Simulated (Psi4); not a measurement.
# PBE/def2-SVP (sweep point 6) run of C3H3N (Z-propargylimine)

Aim: the vertical ionisation energy of C3H3N (Z-propargylimine) at PBE/def2-SVP (sweep point 6), from 2 runs. Input form: a Python script.

Program for the calculation: Psi4 1.11.

4 further runs of the same task are left out: 4 set aside as unsound or not needed.

### Step 1. The molecule

C3H3N: 7 atoms, total charge 0, spin state singlet. SMILES: `[H]/N=C\C#C`. The shape is that of a PBE0-D4/def2-TZVP optimisation.

Bond lengths: N2–C3 1.269 Å, C3–C4 1.430 Å, C4–C5 1.202 Å, H1–N2 1.021 Å, C3–H6 1.092 Å, C5–H7 1.065 Å. Angles: N2–C3–C4 126.0°, C3–C4–C5 179.5°, N2–C3–H6 118.1°, C4–C3–H6 115.9°, H1–N2–C3 110.5°, C4–C5–H7 179.6°.

### Step 2. A single-point energy at PBE/def2-SVP (sweep point 6)

Input file job.py:

```python
import psi4

psi4.set_memory(1600000000)
psi4.set_num_threads(1)
psi4.core.set_output_file('c3h3n.out', False)

geom = psi4.geometry("""
0 1
H      0.042980    -1.921630     0.276790
N      0.571870    -1.414880     0.988450
C      0.520410    -0.165300     0.774280
C     -0.170650     0.476280    -0.301020
C     -0.748370     1.024920    -1.201350
H      1.046470     0.497080     1.464630
H     -1.262700     1.503530    -2.001770
symmetry c1
""")

options = {'basis': 'def2-SVP', 'puream': True, 'scf_type': 'pk', 'dft_radial_points': 99, 'dft_spherical_points': 590, 'd_convergence': 1e-08, 'e_convergence': 1e-08}
psi4.set_options(options)

E = psi4.energy("PBE")
print(f'PBE energy: {E:.10f} Eh')
```

Started as:

```bash
$ python job.py
```

c3h3n.out:

```text
[...]
  Running in c1 symmetry.
[...]
  Nuclear repulsion =   90.646063276904499
[...]
  Multiplicity = 1
[...]
  Nalpha       = 14
  Nbeta        = 14
[...]
    Number of basis functions: 71
[...]
   @RKS iter   1:  -170.11246990603186   -1.85278e-01   1.04595e-02 DIIS/ADIIS
[...]
   @RKS iter  12:  -170.43262884817378   -1.81899e-12   2.74047e-09 DIIS
[...]
    Orbital Energies [Eh]
    ---------------------
    Doubly Occupied:
       1A    -13.994101     2A     -9.961856     3A     -9.919585
       4A     -9.914762     5A     -0.834497     6A     -0.693544
       7A     -0.591909     8A     -0.504920     9A     -0.466628
      10A     -0.401703    11A     -0.339069    12A     -0.270130
      13A     -0.257309    14A     -0.230973
[...]
  @RKS Final Energy:  -170.43262884817378
   => Energetics <=
    Nuclear Repulsion Energy =             90.6460632769044992
    One-Electron Energy =                -408.2456211951042633
    Two-Electron Energy =                 171.1335146787189387
    DFT Exchange-Correlation Energy =     -23.9665856086929487
    Empirical Dispersion Energy =           0.0000000000000000
    VV10 Nonlocal Energy =                  0.0000000000000000
    Total Energy =                       -170.4326288481737777
[...]
 Multipole Moments:
 ------------------------------------------------------------------------------------
     Multipole            Electronic (a.u.)      Nuclear  (a.u.)        Total (a.u.)
 ------------------------------------------------------------------------------------
 L = 1.  Multiply by 2.5417464519 to convert [e a0] to [Debye]
 Dipole X            :         -0.0481746           -0.3256763           -0.3738509
 Dipole Y            :          0.1521083            0.2743082            0.4264165
 Dipole Z            :         -0.0870725           -0.5034779           -0.5905503
 Magnitude           :                                                    0.8187461
[...]
```

Standard output:

```text
PBE energy: -170.4326288482 Eh
```

Run time: 15 s. Hardware: 1 thread of Intel Xeon at 2.70GHz, shared host; peak memory 0.95 GiB.

### Step 3. The doublet cation, same level

Input file run.py:

```python
import psi4

psi4.set_memory('1600 MB')
psi4.set_num_threads(1)
psi4.set_output_file('c3h3n.out', False)

geom = psi4.geometry("""
1 2
H      0.042980    -1.921630     0.276790
N      0.571870    -1.414880     0.988450
C      0.520410    -0.165300     0.774280
C     -0.170650     0.476280    -0.301020
C     -0.748370     1.024920    -1.201350
H      1.046470     0.497080     1.464630
H     -1.262700     1.503530    -2.001770
symmetry c1
""")

psi4.set_options({
    'reference': 'uks',
    'puream': True,
    'scf_type': 'pk',
    'dft_radial_points': 99,
    'dft_spherical_points': 590,
    'd_convergence': 1e-08,
    'e_convergence': 1e-08,
    'maxiter': 100,
})

e_tot = psi4.energy("pbe/def2-SVP", molecule=geom)
print(f'pbe/def2-SVP energy: {e_tot:.10f} Eh')
```

Started as:

```bash
$ python run.py
```

c3h3n.out:

```text
[...]
  Running in c1 symmetry.
[...]
  Nuclear repulsion =   90.646063276904499
[...]
  Multiplicity = 2
[...]
  Nalpha       = 14
  Nbeta        = 13
[...]
    Number of basis functions: 71
[...]
   @UKS iter   1:  -169.84403819291796    8.31539e-02   8.08947e-03 ADIIS/DIIS
[...]
   @UKS iter  18:  -170.06279584339069   -6.42331e-12   6.40147e-09 DIIS
[...]
   @S^2 Observed:                7.557916674E-01
[...]
    Orbital Energies [Eh]
    ---------------------
    Alpha Occupied:
       1A    -14.332623     2A    -10.240799     3A    -10.193025
       4A    -10.187023     5A     -1.136648     6A     -0.964018
       7A     -0.862319     8A     -0.781101     9A     -0.714653
      10A     -0.683440    11A     -0.612815    12A     -0.570309
      13A     -0.532011    14A     -0.522838
    Alpha Virtual:
      15A     -0.354937    16A     -0.265901    17A     -0.186294
      18A     -0.163968    19A     -0.123676    20A     -0.108914
      21A     -0.025632    22A      0.011290    23A      0.036668
      24A      0.084681    25A      0.184815    26A      0.198657
[...]
  @UKS Final Energy:  -170.06279584339069
   => Energetics <=
    Nuclear Repulsion Energy =             90.6460632769044992
    One-Electron Energy =                -400.5292286340904866
    Two-Electron Energy =                 163.4385135446589743
    DFT Exchange-Correlation Energy =     -23.6181440308636716
    Empirical Dispersion Energy =           0.0000000000000000
    VV10 Nonlocal Energy =                  0.0000000000000000
    Total Energy =                       -170.0627958433906883
[...]
 Multipole Moments:
 ------------------------------------------------------------------------------------
     Multipole            Electronic (a.u.)      Nuclear  (a.u.)        Total (a.u.)
 ------------------------------------------------------------------------------------
 L = 1.  Multiply by 2.5417464519 to convert [e a0] to [Debye]
 Dipole X            :          0.0393614           -0.3256763           -0.2863149
 Dipole Y            :         -0.2105561            0.2743082            0.0637521
 Dipole Z            :          0.0805516           -0.5034779           -0.4229262
 Magnitude           :                                                    0.5146913
[...]
```

The script printed:

```text
pbe/def2-SVP energy: -170.0627958434 Eh
```

Run time: 27 s. Hardware: 1 thread of Intel Xeon at 2.70GHz, shared host; peak memory 0.95 GiB.

### Step 4. What came out

Level: PBE/def2-SVP (sweep point 6).

| quantity | value |
| --- | --- |
| singlet C3H3N: total energy | -170.43263 Eh |
| singlet C3H3N: dipole moment | 2.08 D |
| singlet C3H3N: HOMO energy | -6.29 eV |
| singlet C3H3N: LUMO energy | -2.35 eV |
| singlet C3H3N: HOMO–LUMO gap | 3.93 eV |
| doublet cation: total energy | -170.06280 Eh |
| doublet cation: HOMO energy (highest over α and β) | -14.01 eV |
| doublet cation: LUMO energy (lowest over α and β) | -13.66 eV |
| doublet cation: ⟨S²⟩ | 0.756 |
| vertical ionisation energy (to the doublet cation) | 10.064 eV |

Removing an electron at fixed nuclei costs 10.06 eV (232 kcal/mol). −ε(HOMO) before ionisation, 6.29 eV, is 3.78 eV below this ionisation energy.
